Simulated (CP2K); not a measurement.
# CH4BO (SMILES [BH]OC): UPBE/TZV2P-MOLOPT-PBE-GTH (core potential)

What is the energy change on altering one bond length of CH4BO at UPBE/TZV2P-MOLOPT-PBE-GTH (core potential)? 

The calculation is run with CP2K 2026.2.

## 1. Starting point

CH4BO has 7 atoms, charge 0, and is taken as a doublet. As SMILES, `[BH]OC`. The shape is that of a PBE0-D4/def2-TZVP optimisation. This is one conformer, not always the lowest.

Bond lengths: B1–O2 1.320 Å, O2–C3 1.426 Å, B1–H4 1.207 Å, C3–H5 1.093 Å, C3–H6 1.090 Å, C3–H7 1.090 Å. Angles: B1–O2–C3 124.1°, O2–B1–H4 124.7°, O2–C3–H5 110.9°, O2–C3–H6 108.4°, O2–C3–H7 108.4°, H5–C3–H6 109.9°, H5–C3–H7 109.9°, H6–C3–H7 109.2°.

## 2. The energy at UPBE/TZV2P-MOLOPT-PBE-GTH (core potential)

Input file molecule.xyz:

```xyz
7

B     -1.319600    -1.025700    -0.172900
O     -0.272400    -0.707100     0.564500
C      0.642200     0.338600     0.243900
H     -1.628500    -0.474200    -1.201600
H      0.357800     0.834000    -0.687600
H      0.643000     1.059300     1.062300
H      1.638900    -0.092800     0.145600
```

Input file run.inp:

```
&GLOBAL
  PROJECT_NAME run
  RUN_TYPE ENERGY
  PRINT_LEVEL MEDIUM
&END GLOBAL

&FORCE_EVAL
  METHOD QUICKSTEP
  &DFT
    BASIS_SET_FILE_NAME BASIS_MOLOPT_UZH
    POTENTIAL_FILE_NAME POTENTIAL_UZH
    MULTIPLICITY 2
    UKS T
    # Quickstep
    &QS
      METHOD GPW
      EPS_DEFAULT 1.0E-10
    &END QS
    # real-space grids
    &MGRID
      CUTOFF 400
      REL_CUTOFF 50
      NGRIDS 4
    &END MGRID
    # cluster boundary conditions
    &POISSON
      PERIODIC NONE
      POISSON_SOLVER MULTIPOLE
    &END POISSON
    &SCF
      SCF_GUESS ATOMIC
      EPS_SCF 1.0E-05
      MAX_SCF 40
      &OT
        MINIMIZER DIIS
        PRECONDITIONER FULL_ALL
      &END OT
      &OUTER_SCF
        EPS_SCF 1.0E-05
        MAX_SCF 2
      &END OUTER_SCF
    &END SCF
    &XC
      &XC_FUNCTIONAL PBE
      &END XC_FUNCTIONAL
    &END XC
    # extra output
    &PRINT
      &MOMENTS
        PERIODIC F
        REFERENCE COM
        MAX_MOMENT 1
      &END MOMENTS
      &MO_CUBES
        NLUMO 2
        NHOMO -1
        WRITE_CUBE F
      &END MO_CUBES
      &HIRSHFELD OFF
      &END HIRSHFELD
    &END PRINT
  &END DFT
  # structure
  &SUBSYS
    # box in angstrom
    &CELL
      ABC 10.3 9.1 9.3
      PERIODIC NONE
    &END CELL
    &TOPOLOGY
      COORD_FILE_NAME molecule.xyz
      COORD_FILE_FORMAT XYZ
      &CENTER_COORDINATES
      &END CENTER_COORDINATES
    &END TOPOLOGY
    &KIND B
      BASIS_SET TZV2P-MOLOPT-PBE-GTH-q3
      POTENTIAL GTH-PBE-q3
    &END KIND
    &KIND O
      BASIS_SET TZV2P-MOLOPT-PBE-GTH-q6
      POTENTIAL GTH-PBE-q6
    &END KIND
    &KIND C
      BASIS_SET TZV2P-MOLOPT-PBE-GTH-q4
      POTENTIAL GTH-PBE-q4
    &END KIND
    &KIND H
      BASIS_SET TZV2P-MOLOPT-PBE-GTH-q1
      POTENTIAL GTH-PBE-q1
    &END KIND
  &END SUBSYS
&END FORCE_EVAL
```

Run with:

```sh
$ OMP_NUM_THREADS=1 cp2k.psmp run.inp > run.out
```

Output:

```text
CP2K| version string:                                       CP2K version 2026.2
 CP2K| Input file name                                                   run.inp

 GLOBAL| Basis set file name                                    BASIS_MOLOPT_UZH
 GLOBAL| Potential file name                                       POTENTIAL_UZH
 GLOBAL| Coordinate file name                                       molecule.xyz
 GLOBAL| Method name                                                        CP2K
 GLOBAL| Project name                                                        run
 GLOBAL| Run type                                                         ENERGY
 GLOBAL| FFT library                                                       FFTW3
 GLOBAL| Diagonalization library                                       ScaLAPACK
 GLOBAL| Global print level                                               MEDIUM
 GLOBAL| Total number of message passing processes                             1
 GLOBAL| Number of threads for this process                                    1
 GLOBAL| CPU model name                                                  UNKNOWN

 CELL| Volume [angstrom^3]:                                           871.689000
 CELL| Vector a [angstrom]:      10.300     0.000     0.000   |a| =    10.300000
 CELL| Vector b [angstrom]:       0.000     9.100     0.000   |b| =     9.100000
 CELL| Vector c [angstrom]:       0.000     0.000     9.300   |c| =     9.300000
 CELL| Angle (b,c), alpha [degree]:                                    90.000000
 CELL| Angle (a,c), beta  [degree]:                                    90.000000
 CELL| Angle (a,b), gamma [degree]:                                    90.000000
 CELL| Numerically orthorhombic:                                             YES
 CELL| Periodicity                                                          NONE

 GENERATE|  Preliminary Number of Bonds generated:                             0
 GENERATE|  Achieved consistency in connectivity generation.

 PW_GRID| Information for grid number                                          1
 PW_GRID| Cutoff [a.u.]                                                     30.0
 PW_GRID| spherical cutoff:                                                   NO
 PW_GRID|   Bounds   1              0      49                Points:          50
 PW_GRID|   Bounds   2              0      49                Points:          50
 PW_GRID|   Bounds   3              0      49                Points:          50
 PW_GRID| Volume element (a.u.^3)  0.4706E-01     Volume (a.u.^3)      5882.4490
 PW_GRID| Grid span                                                    HALFSPACE

 DFT| Spin unrestricted (spin-polarized) Kohn-Sham calculation               UKS
 DFT| Multiplicity                                                             2
 DFT| Number of spin states                                                    2
 DFT| Charge                                                                   0
 DFT| Self-interaction correction (SIC)                                       NO
 DFT| Cutoffs: density                                              1.000000E-10
 DFT|          gradient                                             1.000000E-10
 DFT|          tau                                                  1.000000E-10
 DFT|          cutoff_smoothing_range                               0.000000E+00
 DFT| XC density smoothing                                                  NONE
 DFT| XC derivatives                                                          PW

 FUNCTIONAL| PBE:

 QS| Method:                                                                 GPW
 QS| Density plane wave grid type                        NON-SPHERICAL FULLSPACE
 QS| Number of grid levels:                                                    4
 QS| Density cutoff [a.u.]:                                                200.0
 QS| Multi grid cutoff [a.u.]: 1) grid level                               200.0
 QS|                           2) grid level                                66.7
 QS|                           3) grid level                                22.2
 QS|                           4) grid level                                 7.4
 QS| Grid level progression factor:                                          3.0
 QS| Relative density cutoff [a.u.]:                                        25.0
 QS| Interaction thresholds: eps_pgf_orb:                                1.0E-05
 QS|                         eps_filter_matrix:                          0.0E+00
 QS|                         eps_core_charge:                            1.0E-12
 QS|                         eps_rho_gspace:                             1.0E-10
 QS|                         eps_rho_rspace:                             1.0E-10
 QS|                         eps_gvg_rspace:                             1.0E-05
 QS|                         eps_ppl:                                    1.0E-02
 QS|                         eps_ppnl:                                   1.0E-07

 ATOMIC KIND INFORMATION

  1. Atomic kind: B                                     Number of atoms:       1

     Orbital Basis Set                                   TZV2P-MOLOPT-PBE-GTH-q3

       Number of orbital shell sets:                                           1
       Number of orbital shells:                                               9
       Number of primitive Cartesian functions:                                5
[... 176 lines left out ...]
  Step     Update method      Time    Convergence         Total energy    Change
[... 1 line left out ...]
  Decoupling Energy:                                               0.0027796966
[... 1 line left out ...]
  Decoupling Energy:                                               0.0012668889
[... 1 line left out ...]
  Decoupling Energy:                                               0.0001720307
[... 1 line left out ...]
  Decoupling Energy:                                               0.0000647987
[... 1 line left out ...]
  Decoupling Energy:                                               0.0000192224
[... 1 line left out ...]
  Decoupling Energy:                                               0.0000115616
[... 1 line left out ...]
  Decoupling Energy:                                               0.0000234981
[... 1 line left out ...]
  Decoupling Energy:                                               0.0000350380
[... 1 line left out ...]
  Decoupling Energy:                                               0.0000337361
[... 1 line left out ...]
  Decoupling Energy:                                               0.0000304475
[... 1 line left out ...]
  Decoupling Energy:                                               0.0000465311
[... 1 line left out ...]
  Decoupling Energy:                                               0.0000348246
[... 1 line left out ...]
  Decoupling Energy:                                               0.0000308156
[... 1 line left out ...]
  Decoupling Energy:                                               0.0000364802
[... 1 line left out ...]
  Decoupling Energy:                                               0.0000276417
[... 1 line left out ...]
  Decoupling Energy:                                               0.0000419779
[... 1 line left out ...]
  Decoupling Energy:                                               0.0000360433
[... 1 line left out ...]
  Decoupling Energy:                                               0.0000384888
[... 1 line left out ...]
  Decoupling Energy:                                               0.0000304547
[... 1 line left out ...]
  Decoupling Energy:                                               0.0000371903
[... 1 line left out ...]
  Decoupling Energy:                                               0.0000350173
[... 1 line left out ...]
  Decoupling Energy:                                               0.0000369239
[... 1 line left out ...]
  Decoupling Energy:                                               0.0000373558
[... 1 line left out ...]
  Decoupling Energy:                                               0.0000364603
[... 1 line left out ...]
  Decoupling Energy:                                               0.0000373172
[... 1 line left out ...]
  Decoupling Energy:                                               0.0000371880
[... 1 line left out ...]
  Decoupling Energy:                                               0.0000373974
[... 1 line left out ...]
  Decoupling Energy:                                               0.0000373831
    28 OT DIIS     0.15E+00    2.0     0.00001231       -26.8519659145 -2.40E-07
  Decoupling Energy:                                               0.0000373938
    29 OT DIIS     0.15E+00    2.0     0.00000774       -26.8519660433 -1.29E-07

  *** SCF run converged in    29 steps ***

  Electronic density on regular grids:        -16.9999999994        0.0000000006
  Core density on regular grids:               16.9999999986       -0.0000000014
  Total charge density on r-space grids:       -0.0000000008
  Total charge density g-space grids:          -0.0000000008

  Overlap energy of the core charge distribution:               0.00000414366713
  Self energy of the core charge distribution:                -66.55299937136530
  Core Hamiltonian energy:                                     20.09175091209382
  Hartree energy:                                              27.32257889567725
  Exchange-correlation energy:                                 -7.71330062339264

  Total energy:                                               -26.85196604331973

  outer SCF iter =    1 RMS gradient =   0.77E-05 energy =        -26.8519660433
  outer SCF loop converged in   1 iterations or   29 steps

  Integrated spin density:                                          1.0000000000
  Integrated absolute spin density:                                 1.0619270593
  Ideal and single determinant S**2 :                    0.750000       0.753382

 !-----------------------------------------------------------------------------!
                     Mulliken Population Analysis

 #  Atom  Element  Kind  Atomic population (alpha,beta) Net charge  Spin moment
       1     B        1         1.864093     0.943176     0.192730     0.920917
       2     O        2         3.220855     3.237916    -0.458771    -0.017061
       3     C        3         1.853878     1.796382     0.349740     0.057496
       4     H        4         0.553637     0.498897    -0.052534     0.054740
       5     H        4         0.521278     0.529001    -0.050279    -0.007722
       6     H        4         0.493151     0.497327     0.009522    -0.004176
       7     H        4         0.493108     0.497301     0.009591    -0.004193
 # Total charge and spin        9.000000     8.000000     0.000000     1.000000

 !-----------------------------------------------------------------------------!

 ELECTRIC/MAGNETIC MOMENTS
  Reference Point [Bohr]              9.28604844      7.81691234      9.33359395
  Charges
    Electronic=    -17.00000000    Core=    17.00000000    Total=     0.00000000
  Dipoles are based on the traditional operator.
  Dipole moment [Debye]
    X=  0.1612968E+01 Y=  0.1708447E+01 Z= -0.3865833E+00  Total=      2.3811565

  Eigenvalues of the occupied subspace spin            1
 ---------------------------------------------
      -0.97252648     -0.65321527     -0.49237814     -0.43196888
      -0.42516576     -0.37091002     -0.30357044     -0.29997275
      -0.15691954
 Fermi Energy [eV] :   -4.269998

  Eigenvalues of the occupied subspace spin            2
 ---------------------------------------------
      -0.97133193     -0.64975269     -0.48704594     -0.42657582
      -0.42454649     -0.35889080     -0.29802796     -0.29628608
 Fermi Energy [eV] :   -8.062354

  Using OT eigensolver for additional unoccupied orbitals spin            1
  Lowest Eigenvalues of the unoccupied subspace spin            1
 -----------------------------------------------------
 WARNING : did not converge in ot_eigensolver
 number of iterations          299  exceeded maximum
 current gradient / target gradient   3.8623315013996707E-004  /    1.0000000000000001E-005
      -0.05455728      0.03344434

  Using OT eigensolver for additional unoccupied orbitals spin            2
  Lowest Eigenvalues of the unoccupied subspace spin            2
 -----------------------------------------------------
 WARNING : did not converge in ot_eigensolver
 number of iterations          299  exceeded maximum
 current gradient / target gradient   1.5410080639042192E-004  /    1.0000000000000001E-005
      -0.05879055     -0.02948116

 HOMO - LUMO gap [eV] :    2.785419
 HOMO - LUMO gap [eV] :    6.462582

 ENERGY| Total FORCE_EVAL ( QS ) energy [hartree]            -26.851966043319734

 MEMORY| Estimated peak process memory [MiB]                                 973

 -------------------------------------------------------------------------------
 ----                             MULTIGRID INFO                            ----
 -------------------------------------------------------------------------------
 count for grid        1:          54462          cutoff [a.u.]          200.00
 count for grid        2:          31049          cutoff [a.u.]           66.67
 count for grid        3:          19079          cutoff [a.u.]           22.22
 count for grid        4:           5621          cutoff [a.u.]            7.41
 total gridlevel count  :         110211

 -------------------------------------------------------------------------------
 -                                                                             -
 -                                T I M I N G                                  -
 -                                                                             -
 -------------------------------------------------------------------------------
 SUBROUTINE                       CALLS  ASD         SELF TIME        TOTAL TIME
                                MAXIMUM       AVERAGE  MAXIMUM  AVERAGE  MAXIMUM
 CP2K                                 1  1.0    0.120    0.120   63.973   63.973
 qs_energies                          1  2.0    0.000    0.000   63.456   63.456
 scf_env_do_scf                       1  3.0    0.000    0.000   60.131   60.131
 scf_env_do_scf_inner_loop           29  4.0    0.002    0.002   58.206   58.206
 qs_ks_update_qs_env                 30  5.0    0.000    0.000   49.621   49.621
 rebuild_ks_matrix                   29  6.0    0.000    0.000   49.618   49.618
 qs_ks_build_kohn_sham_matrix        29  7.0    0.004    0.004   49.618   49.618
 qs_vxc_create                       29  8.0    0.001    0.001   38.781   38.781
 xc_vxc_pw_create                    29  9.0    0.528    0.528   38.780   38.780
 fft_wrap_pw1pw2                    968 10.4    0.018    0.018   34.974   34.974
 fft_wrap_pw1pw2_200                614 11.9    0.199    0.199   33.768   33.768
 xc_rho_set_and_dset_create          29 10.0    0.520    0.520   22.134   22.134
 xc_pw_derive                       348 11.0    0.004    0.004   21.020   21.020
 fft3d_s                            969 12.4   19.558   19.558   19.569   19.569
 xc_pw_divergence                    58 10.0    0.002    0.002   15.763   15.763
 -------------------------------------------------------------------------------

 -------------------------------------------------------------------------------
```

It took 65 s on 1 thread of Arm Neoverse V1, shared host; peak memory 0.95 GiB.

(Part 1 of 2 ends here.)
